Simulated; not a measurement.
**SiS: energies up the ladder**

The task, for SiS: energies up the ladder.

Computed with an electronic-structure code (the levels named in each step, unless a step's input says otherwise).

## 1. The structure to begin with

Bond lengths: Si1–S2 2.000 Å.

As a file:

```xyz
2

Si    0.0000    0.0000    0.0000
S     0.0000    0.0000    1.9999
```

## 2. A rough first relaxation, PBE-D4/def2-SVP

input.yaml

```yaml
crystal:
  periodic: [false, false, false]
  atoms:
    - { symbol: Si, position_ang: [0.0, 0.0, 0.0] }
    - { symbol: S, position_ang: [0.0, 0.0, 1.99993] }
basis:
  gaussian: { orbitals: def2-SVP }
hamiltonian:
  xc: pbe
  dispersion: d4
relax:
  f_tol: 0.03
  max_steps: 200
```

The run is started by

```sh
$ dft run input.yaml --threads 2 --pin off --max-ram 5120MiB --backend cpu --events-out ev --progress --plain --runs-dir out
```

What it wrote:

```text
Warning: RAYON_NUM_THREADS=2 ignored (pool sized by the plan → 2); use --threads N
The last accepted step is kept in <dir> (removed where the run ends without a failure and the disk answers)
Engine: dft, x86_64-unknown-linux-gnu
Functional definition: PBE
  parameter kappa = 0.804
  parameter beta = 0.06672455060314922
  exchange = pbe_x(kappa = kappa, mu = beta*pi^2/3)
  correlation = pbe_c(beta = beta)
401 factors; their error is unknown
mean field evaluation 1: about -18697.1007 eV, gradient 2.1e1 eV
mean field evaluation 2: about -18667.3364 eV, gradient 8.6e1 eV
mean field evaluation 4: about -18698.5884 eV, gradient 3.9e0 eV
mean field evaluation 8: about -18698.5950 eV, gradient 4.2e-2 eV
mean field -18698.59498629 eV, -687.1606913834 hartree, gradient 3.3e-5 eV, S^2 0.000000; 0 other end points of the search recorded, 0 dependent functions left out
the calculation of the forces begins
reference -18698.59500601 eV, -687.1606921080 hartree; 15, 15 occupied and 21, 21 virtual orbitals, 401 factors
relax step   1: F+E_penalty+E_count = -18698.64015056 eV  Δ(F+E_penalty+E_count) = +0.000e0 eV  max|allowed force component| = 1.012e0 eV/Å  Δτ_max = 0.0000 Å  (24 SCF iters, accepted)
these checks for a lower state are left out or cut short: starts, cluster_reference, orbital_swaps, neighbouring_geometries, increment
401 factors; their error is unknown
mean field evaluation 16: about -18698.6507 eV, gradient 2.1e0 eV
mean field -18698.61276549 eV, -687.1613447569 hartree, gradient 6.7e-5 eV, S^2 0.000000; 0 other end points of the search recorded, 0 dependent functions left out
the calculation of the forces begins
reference -18698.61278528 eV, -687.1613454842 hartree; 15, 15 occupied and 21, 21 virtual orbitals, 401 factors
relax step   2: F+E_penalty+E_count = -18698.65798743 eV  Δ(F+E_penalty+E_count) = -1.784e-2 eV  max|allowed force component| = 3.427e-1 eV/Å  Δτ_max = 0.0248 Å  (24 SCF iters, accepted)
these checks for a lower state are left out or cut short: starts, cluster_reference, orbital_swaps, neighbouring_geometries, increment
401 factors; their error is unknown
mean field -18698.61473333 eV, -687.1614170734 hartree, gradient 4.2e-5 eV, S^2 0.000000; 0 other end points of the search recorded, 0 dependent functions left out
the calculation of the forces begins
reference -18698.61475310 eV, -687.1614178000 hartree; 15, 15 occupied and 21, 21 virtual orbitals, 401 factors
relax step   3: F+E_penalty+E_count = -18698.65994257 eV  Δ(F+E_penalty+E_count) = -1.955e-3 eV  max|allowed force component| = 2.590e-3 eV/Å  Δτ_max = 0.0057 Å  (23 SCF iters, accepted)
401 factors; their error is unknown
mean field evaluation 32: about -18698.4020 eV, gradient 8.0e0 eV
mean field -18698.61473333 eV, -687.1614170734 hartree, gradient 4.2e-5 eV, S^2 0.000000; 1 other end points of the search recorded, 0 dependent functions left out
the calculation of the forces begins
reference -18698.61475310 eV, -687.1614178000 hartree; 15, 15 occupied and 21, 21 virtual orbitals, 401 factors
Total energy: -18698.65996234 eV, -687.1630792090 hartree
Atom 0 at     0.000000    -0.000000     0.019049 Å, force    -0.000000    -0.000000    -0.002590 eV/Å
Atom 1 at    -0.000000     0.000000     1.980881 Å, force     0.000000     0.000000     0.002590 eV/Å
Dipole moment:     0.000000     0.000000    -0.282382 e Å
```

Run time: 1.5 s. Hardware: 2 threads of Intel Xeon at 2.70GHz, shared host; peak memory 0.097 GiB.

Relaxation path:

| step | E - E(step 1) (eV) | largest force component (eV/Å) |
| --- | --- | --- |
| 1 | 0.0000 | 1.0122 |
| 2 | -0.0178 | 0.3427 |
| 3 | -0.0198 | 0.0026 |

Step 1 is the start.

Before: Bond lengths: Si1–S2 2.000 Å.

After: Bond lengths: Si1–S2 1.962 Å.

## 3. Relaxation, PBE0-D4/def2-TZVPP

input.yaml

```yaml
crystal:
  periodic: [false, false, false]
  atoms:
    - { symbol: Si, position_ang: [0.0, 0.0, 0.01904877] }
    - { symbol: S, position_ang: [0.0, 0.0, 1.98088123] }
basis:
  gaussian: { orbitals: def2-TZVPP }
hamiltonian:
  xc: pbe0
  dispersion: d4
relax:
  f_tol: 0.002
  max_steps: 150
```

The run is started by

```sh
$ dft run input.yaml --threads 2 --pin off --max-ram 5120MiB --backend cpu --events-out ev --progress --plain --runs-dir out
```

What it wrote:

```text
Warning: RAYON_NUM_THREADS=2 ignored (pool sized by the plan → 2); use --threads N
[... 2 set-up lines as earlier in the session ...]
Functional definition: PBE0
  parameter a = 0.25
[... 2 set-up lines as earlier in the session ...]
  exchange = (1 - a)*pbe_x(kappa = kappa, mu = beta*pi^2/3) + a*exact_x
[... 1 set-up line as earlier in the session ...]
606 factors; their error is unknown
mean field evaluation 1: about -18704.8167 eV, gradient 2.3e1 eV
mean field evaluation 2: about -18696.3476 eV, gradient 5.6e1 eV
mean field evaluation 4: about -18706.4422 eV, gradient 2.3e0 eV
mean field evaluation 8: about -18706.4794 eV, gradient 2.9e-2 eV
mean field -18706.47943586 eV, -687.4504395606 hartree, gradient 6.5e-5 eV, S^2 0.000000; 0 other end points of the search recorded, 0 dependent functions left out
the calculation of the forces begins
reference -18706.47945400 eV, -687.4504402272 hartree; 15, 15 occupied and 69, 69 virtual orbitals, 606 factors
relax step   1: F+E_penalty+E_count = -18706.51704362 eV  Δ(F+E_penalty+E_count) = +0.000e0 eV  max|allowed force component| = 9.631e-1 eV/Å  Δτ_max = 0.0000 Å  (25 SCF iters, accepted)
these checks for a lower state are left out or cut short: starts, cluster_reference, orbital_swaps, neighbouring_geometries, increment
606 factors; their error is unknown
mean field evaluation 16: about -18706.4697 eV, gradient 9.6e-3 eV
mean field -18706.49401529 eV, -687.4509753450 hartree, gradient 1.5e-5 eV, S^2 0.000000; 0 other end points of the search recorded, 0 dependent functions left out
the calculation of the forces begins
reference -18706.49403347 eV, -687.4509760130 hartree; 15, 15 occupied and 69, 69 virtual orbitals, 606 factors
relax step   2: F+E_penalty+E_count = -18706.53165017 eV  Δ(F+E_penalty+E_count) = -1.461e-2 eV  max|allowed force component| = 2.801e-1 eV/Å  Δτ_max = 0.0203 Å  (26 SCF iters, accepted)
these checks for a lower state are left out or cut short: starts, cluster_reference, orbital_swaps, neighbouring_geometries, increment
606 factors; their error is unknown
mean field -18706.49520513 eV, -687.4510190706 hartree, gradient 1.1e-5 eV, S^2 0.000000; 0 other end points of the search recorded, 0 dependent functions left out
the calculation of the forces begins
reference -18706.49522330 eV, -687.4510197382 hartree; 15, 15 occupied and 69, 69 virtual orbitals, 606 factors
relax step   3: F+E_penalty+E_count = -18706.53283455 eV  Δ(F+E_penalty+E_count) = -1.184e-3 eV  max|allowed force component| = 1.188e-3 eV/Å  Δτ_max = 0.0042 Å  (26 SCF iters, accepted)
606 factors; their error is unknown
mean field evaluation 32: about -18706.4617 eV, gradient 1.9e0 eV
mean field -18706.49520513 eV, -687.4510190706 hartree, gradient 1.1e-5 eV, S^2 0.000000; 1 other end points of the search recorded, 0 dependent functions left out
the calculation of the forces begins
reference -18706.49522330 eV, -687.4510197382 hartree; 15, 15 occupied and 69, 69 virtual orbitals, 606 factors
Total energy: -18706.53285272 eV, -687.4524025940 hartree
Atom 0 at    -0.000000    -0.000000     0.035077 Å, force    -0.000000     0.000000    -0.001188 eV/Å
Atom 1 at     0.000000     0.000000     1.964853 Å, force     0.000000    -0.000000     0.001188 eV/Å
Dipole moment:     0.000000     0.000000    -0.359810 e Å
```

It took 3.5 s on 2 threads of Intel Xeon at 2.70GHz, shared host; peak memory 0.14 GiB.

Relaxation path:

```csv
step,energy from step 1 (eV),largest force component (eV/Å)
1,0.0000,0.9631
2,-0.0146,0.2801
3,-0.0158,0.0012
```

Step 1 is the start.

Before: Bond lengths: Si1–S2 1.962 Å.

After: Bond lengths: Si1–S2 1.930 Å.

## 4. Frequencies, PBE0-D4/def2-TZVPP

input.yaml

```yaml
crystal:
  periodic: [false, false, false]
  atoms:
    - { symbol: Si, position_ang: [0.0, 0.0, 0.03507713] }
    - { symbol: S, position_ang: [0.0, 0.0, 1.96485287] }
basis:
  gaussian: { orbitals: def2-TZVPP }
hamiltonian:
  xc: pbe0
  dispersion: d4
phonons: {}
```

The run is started by

```sh
$ dft run input.yaml --threads 2 --pin off --max-ram 5120MiB --backend cpu --events-out ev --progress --plain --runs-dir out
```

What it wrote:

```text
Warning: RAYON_NUM_THREADS=2 ignored (pool sized by the plan → 2); use --threads N
[... 7 set-up lines as earlier in the session ...]
606 factors; their error is unknown
mean field evaluation 1: about -18704.9212 eV, gradient 2.3e1 eV
mean field evaluation 2: about -18698.6098 eV, gradient 5.0e1 eV
mean field evaluation 4: about -18706.4617 eV, gradient 1.9e0 eV
mean field evaluation 8: about -18706.4952 eV, gradient 2.9e-2 eV
mean field -18706.49520513 eV, -687.4510190706 hartree, gradient 5.6e-5 eV, S^2 0.000000; 0 other end points of the search recorded, 0 dependent functions left out
the calculation of the forces begins
reference -18706.49522330 eV, -687.4510197382 hartree; 15, 15 occupied and 69, 69 virtual orbitals, 606 factors
these checks for a lower state are left out or cut short: stability, starts, cluster_reference, orbital_swaps, neighbouring_geometries, increment
606 factors; their error is unknown
mean field evaluation 16: about -18706.4952 eV, gradient 8.8e-2 eV
mean field -18706.49520513 eV, -687.4510190707 hartree, gradient 4.8e-7 eV, S^2 0.000000; 0 other end points of the search recorded, 0 dependent functions left out
the calculation of the forces begins
reference -18706.49522330 eV, -687.4510197384 hartree; 15, 15 occupied and 69, 69 virtual orbitals, 606 factors
these checks for a lower state are left out or cut short: stability, starts, cluster_reference, orbital_swaps, neighbouring_geometries, increment
606 factors; their error is unknown
mean field -18706.49520513 eV, -687.4510190707 hartree, gradient 4.8e-7 eV, S^2 0.000000; 0 other end points of the search recorded, 0 dependent functions left out
the calculation of the forces begins
reference -18706.49522330 eV, -687.4510197384 hartree; 15, 15 occupied and 69, 69 virtual orbitals, 606 factors
these checks for a lower state are left out or cut short: stability, starts, cluster_reference, orbital_swaps, neighbouring_geometries, increment
606 factors; their error is unknown
mean field evaluation 32: about -18706.4952 eV, gradient 4.0e-5 eV
mean field -18706.49520513 eV, -687.4510190707 hartree, gradient 4.8e-7 eV, S^2 0.000000; 0 other end points of the search recorded, 0 dependent functions left out
the calculation of the forces begins
reference -18706.49522330 eV, -687.4510197384 hartree; 15, 15 occupied and 69, 69 virtual orbitals, 606 factors
these checks for a lower state are left out or cut short: stability, starts, cluster_reference, orbital_swaps, neighbouring_geometries, increment
606 factors; their error is unknown
mean field -18706.49520513 eV, -687.4510190707 hartree, gradient 4.8e-7 eV, S^2 0.000000; 0 other end points of the search recorded, 0 dependent functions left out
the calculation of the forces begins
reference -18706.49522330 eV, -687.4510197384 hartree; 15, 15 occupied and 69, 69 virtual orbitals, 606 factors
these checks for a lower state are left out or cut short: stability, starts, cluster_reference, orbital_swaps, neighbouring_geometries, increment
606 factors; their error is unknown
mean field -18706.49509921 eV, -687.4510151783 hartree, gradient 7.6e-7 eV, S^2 0.000000; 0 other end points of the search recorded, 0 dependent functions left out
the calculation of the forces begins
reference -18706.49511738 eV, -687.4510158461 hartree; 15, 15 occupied and 69, 69 virtual orbitals, 606 factors
these checks for a lower state are left out or cut short: stability, starts, cluster_reference, orbital_swaps, neighbouring_geometries, increment
606 factors; their error is unknown
mean field -18706.49510916 eV, -687.4510155438 hartree, gradient 7.6e-7 eV, S^2 0.000000; 0 other end points of the search recorded, 0 dependent functions left out
the calculation of the forces begins
reference -18706.49512732 eV, -687.4510162114 hartree; 15, 15 occupied and 69, 69 virtual orbitals, 606 factors
these checks for a lower state are left out or cut short: stability, starts, cluster_reference, orbital_swaps, neighbouring_geometries, increment
606 factors; their error is unknown
mean field evaluation 64: about -18706.4952 eV, gradient 2.1e-6 eV
mean field -18706.49520513 eV, -687.4510190707 hartree, gradient 4.8e-7 eV, S^2 0.000000; 0 other end points of the search recorded, 0 dependent functions left out
the calculation of the forces begins
reference -18706.49522330 eV, -687.4510197384 hartree; 15, 15 occupied and 69, 69 virtual orbitals, 606 factors
these checks for a lower state are left out or cut short: stability, starts, cluster_reference, orbital_swaps, neighbouring_geometries, increment
606 factors; their error is unknown
mean field -18706.49520513 eV, -687.4510190707 hartree, gradient 4.8e-7 eV, S^2 0.000000; 0 other end points of the search recorded, 0 dependent functions left out
the calculation of the forces begins
reference -18706.49522330 eV, -687.4510197384 hartree; 15, 15 occupied and 69, 69 virtual orbitals, 606 factors
these checks for a lower state are left out or cut short: stability, starts, cluster_reference, orbital_swaps, neighbouring_geometries, increment
606 factors; their error is unknown
mean field -18706.49520513 eV, -687.4510190707 hartree, gradient 4.8e-7 eV, S^2 0.000000; 0 other end points of the search recorded, 0 dependent functions left out
the calculation of the forces begins
reference -18706.49522330 eV, -687.4510197384 hartree; 15, 15 occupied and 69, 69 virtual orbitals, 606 factors
these checks for a lower state are left out or cut short: stability, starts, cluster_reference, orbital_swaps, neighbouring_geometries, increment
606 factors; their error is unknown
mean field -18706.49520513 eV, -687.4510190707 hartree, gradient 4.8e-7 eV, S^2 0.000000; 0 other end points of the search recorded, 0 dependent functions left out
the calculation of the forces begins
reference -18706.49522330 eV, -687.4510197384 hartree; 15, 15 occupied and 69, 69 virtual orbitals, 606 factors
these checks for a lower state are left out or cut short: stability, starts, cluster_reference, orbital_swaps, neighbouring_geometries, increment
606 factors; their error is unknown
mean field -18706.49510916 eV, -687.4510155438 hartree, gradient 7.6e-7 eV, S^2 0.000000; 0 other end points of the search recorded, 0 dependent functions left out
the calculation of the forces begins
reference -18706.49512732 eV, -687.4510162114 hartree; 15, 15 occupied and 69, 69 virtual orbitals, 606 factors
these checks for a lower state are left out or cut short: stability, starts, cluster_reference, orbital_swaps, neighbouring_geometries, increment
606 factors; their error is unknown
mean field evaluation 96: about -18706.4709 eV, gradient 4.0e-5 eV
mean field -18706.49509921 eV, -687.4510151783 hartree, gradient 7.6e-7 eV, S^2 0.000000; 0 other end points of the search recorded, 0 dependent functions left out
the calculation of the forces begins
reference -18706.49511738 eV, -687.4510158461 hartree; 15, 15 occupied and 69, 69 virtual orbitals, 606 factors
Total energy: -18706.53285272 eV, -687.4524025940 hartree
Atom 0 at     0.000000     0.000000     0.035077 Å, force    -0.000000     0.000000    -0.001188 eV/Å
Atom 1 at     0.000000     0.000000     1.964853 Å, force     0.000000    -0.000000     0.001188 eV/Å
Dipole moment:    -0.000000    -0.000000    -0.359812 e Å
Vibrations: 766.01 cm⁻¹, zero-point energy 0.047486 eV
```

It took 9.3 s on 2 threads of Intel Xeon at 2.70GHz, shared host; peak memory 0.14 GiB.

Harmonic frequencies (cm⁻¹; negative: imaginary): 766.

## 5. Single point, PBE-D4/def2-TZVPP

input.yaml, as its differences from that of step 4:

```diff
@@ -8,4 +8,3 @@
 hamiltonian:
-  xc: pbe0
+  xc: pbe
   dispersion: d4
-phonons: {}
```

The run is started by

```sh
$ dft run input.yaml --threads 2 --pin off --max-ram 5120MiB --backend cpu --events-out ev --progress --plain --runs-dir out
```

What it wrote:

```text
Warning: RAYON_NUM_THREADS=2 ignored (pool sized by the plan → 2); use --threads N
[... 6 set-up lines as earlier in the session ...]
572 factors; their error is unknown
mean field evaluation 1: about -18703.0649 eV, gradient 2.6e1 eV
mean field evaluation 2: about -18681.7553 eV, gradient 8.1e1 eV
mean field evaluation 4: about -18705.0396 eV, gradient 5.1e0 eV
mean field evaluation 8: about -18705.0882 eV, gradient 5.5e-2 eV
mean field -18705.08825098 eV, -687.3993144591 hartree, gradient 2.1e-5 eV, S^2 0.000000; 0 other end points of the search recorded, 0 dependent functions left out
reference -18705.08827489 eV, -687.3993153381 hartree; 15, 15 occupied and 69, 69 virtual orbitals, 572 factors
Total energy: -18705.13351890 eV, -687.4009780248 hartree
```

Run time: 0.62 s. Hardware: 2 threads of Intel Xeon at 2.70GHz, shared host; peak memory 0.1 GiB.

## 6. Single point, r2SCAN-D4/def2-TZVPP

input.yaml, as its differences from that of step 5:

```diff
@@ -8,3 +8,3 @@
 hamiltonian:
-  xc: pbe
+  xc: r2scan
   dispersion: d4
```

The run is started by

```sh
$ dft run input.yaml --threads 2 --pin off --max-ram 5120MiB --backend cpu --events-out ev --progress --plain --runs-dir out
```

What it wrote:

```text
Warning: RAYON_NUM_THREADS=2 ignored (pool sized by the plan → 2); use --threads N
[... 1 set-up line as earlier in the session ...]
Functional definition: r2SCAN
  parameter k0 = 0.174
  parameter k1 = 0.065
  parameter a1 = 4.9479
  exchange = r2scan_x(k0 = k0, k1 = k1, a1 = a1)
  correlation = r2scan_c
572 factors; their error is unknown
mean field evaluation 1: about -18710.4352 eV, gradient 2.4e1 eV
mean field evaluation 2: about -18696.1773 eV, gradient 6.8e1 eV
mean field evaluation 4: about -18712.0858 eV, gradient 3.6e0 eV
mean field evaluation 8: about -18712.0976 eV, gradient 6.8e-2 eV
mean field -18712.09758804 eV, -687.6569028452 hartree, gradient 3.9e-5 eV, S^2 0.000000; 0 other end points of the search recorded, 0 dependent functions left out
reference -18712.09759527 eV, -687.6569031107 hartree; 15, 15 occupied and 69, 69 virtual orbitals, 572 factors
Total energy: -18712.10593121 eV, -687.6572094512 hartree
```

It took 1.3 s on 2 threads of Intel Xeon at 2.70GHz, shared host; peak memory 0.11 GiB.

## 7. Single point, B3LYP-D4/def2-TZVPP

input.yaml, as its differences from that of step 6:

```diff
@@ -8,3 +8,3 @@
 hamiltonian:
-  xc: r2scan
+  xc: { name: B3LYP }
   dispersion: d4
```

The run is started by

```sh
$ dft run input.yaml --threads 2 --pin off --max-ram 5120MiB --backend cpu --events-out ev --progress --plain --runs-dir out
```

What it wrote:

```text
Warning: RAYON_NUM_THREADS=2 ignored (pool sized by the plan → 2); use --threads N
[... 1 set-up line as earlier in the session ...]
Functional definition: B3LYP
  parameter a0 = 0.2
  parameter ax = 0.72
  parameter ac = 0.81
  exchange = (1 - a0 - ax)*slater_x + ax*b88_x + a0*exact_x
  correlation = (1 - ac)*vwn_rpa_c + ac*lyp_c
587 factors; their error is unknown
mean field evaluation 1: about -18712.8378 eV, gradient 2.5e1 eV
mean field evaluation 2: about -18702.8124 eV, gradient 6.0e1 eV
mean field evaluation 4: about -18714.6250 eV, gradient 2.7e0 eV
mean field evaluation 8: about -18714.6599 eV, gradient 2.9e-2 eV
mean field -18714.65991392 eV, -687.7510665844 hartree, gradient 5.4e-5 eV, S^2 0.000000; 0 other end points of the search recorded, 0 dependent functions left out
reference -18714.66007620 eV, -687.7510725482 hartree; 15, 15 occupied and 69, 69 virtual orbitals, 587 factors
Total energy: -18714.73623029 eV, -687.7538711593 hartree
```

Run time: 0.93 s. Hardware: 2 threads of Intel Xeon at 2.70GHz, shared host; peak memory 0.13 GiB.

## 8. Single point, wB97M-V/def2-TZVPP

input.yaml, as its differences from that of step 7:

```diff
@@ -8,3 +8,2 @@
 hamiltonian:
-  xc: { name: B3LYP }
-  dispersion: d4
+  xc: { name: wB97M-V }
```

The run is started by

```sh
$ dft run input.yaml --threads 2 --pin off --max-ram 5120MiB --backend cpu --events-out ev --progress --plain --runs-dir out
```

What it wrote:

```text
Warning: RAYON_NUM_THREADS=2 ignored (pool sized by the plan → 2); use --threads N
[... 1 set-up line as earlier in the session ...]
Functional definition: wB97M-V
  parameter omega = 0.3/bohr
  parameter cx = 0.15
  parameter cx01 = 1.007
  parameter cx10 = 0.259
  parameter css00 = 0.443
  parameter css04 = -1.437
  parameter css10 = -4.535
  parameter css20 = -3.390
  parameter css43 = 4.278
  parameter cos00 = 1.000
  parameter cos10 = 1.358
  parameter cos20 = 2.924
  parameter cos21 = -8.812
  parameter cos60 = -1.390
  parameter cos61 = 9.142
  parameter b = 6.0
  parameter c = 0.01
  gx(w, u) = 1 - cx + cx01*u + cx10*w
  gss(w, u) = css00 + css04*u^4 + css10*w + css20*w^2 + css43*w^4*u^3
  gos(w, u) = cos00 + cos10*w + (cos20 + cos21*u)*w^2 + (cos60 + cos61*u)*w^6
  exchange = spin_sum(e_x_unif_sr(omega)*gx(b97_w, b97_u_x)) + cx*exact_x_sr(omega) + exact_x_lr(omega)
  correlation = spin_sum(e_c_pw_mod_same_spin*gss(b97_w, b97_u_same))
      + integral(e_c_pw_mod_opposite_spin*gos(b97_w_opposite, b97_u_opposite)) + vv10(b, c)
582 factors; their error is unknown
96 factors; integrals over basis functions are off by at most 1.3e-4 eV
mean field evaluation 1: about -18711.3100 eV, gradient 2.1e1 eV
mean field evaluation 2: about -18710.9522 eV, gradient 2.6e1 eV
mean field evaluation 4: about -18712.7466 eV, gradient 5.5e-1 eV
mean field evaluation 8: about -18712.7565 eV, gradient 5.1e-2 eV
mean field evaluation 16: about -18712.7565 eV, gradient 3.1e-5 eV
mean field -18712.75648022 eV, -687.6811166862 hartree, gradient 3.1e-5 eV, S^2 0.000000; 0 other end points of the search recorded, 0 dependent functions left out
reference -18712.75651066 eV, -687.6811178048 hartree; 15, 15 occupied and 69, 69 virtual orbitals, 582 factors
Total energy: -18712.75651066 eV, -687.6811178048 hartree
```

It took 2.1 s on 2 threads of Intel Xeon at 2.70GHz, shared host; peak memory 0.16 GiB.

(Continued in part 2 of 2.)
